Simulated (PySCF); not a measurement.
Input file for PySCF: R-HF/STO-3G on LiH, a point of a bond scan (R = 1.750 Å).

```python
from pyscf import gto, scf, dft, mp
from pyscf.data.elements import chemcore

mol = gto.M(
    atom='''
    Li   -0.00000000   -0.00000000   -0.39767504
    H     0.00000000    0.00000000    1.35209514
    ''',
    basis='sto-3g',
    charge=0, spin=0, verbose=3, max_memory=1800)
mf = scf.RHF(mol)
mf.conv_tol = 1e-8
mf.max_cycle = 100
mf.kernel()
if not mf.converged:
    mf = mf.newton().run(mf.mo_coeff, mf.mo_occ)
```

Output:

```
converged SCF energy = -7.8538560334141
```

The run converged.

Cost: roughly 0.18 core-seconds.
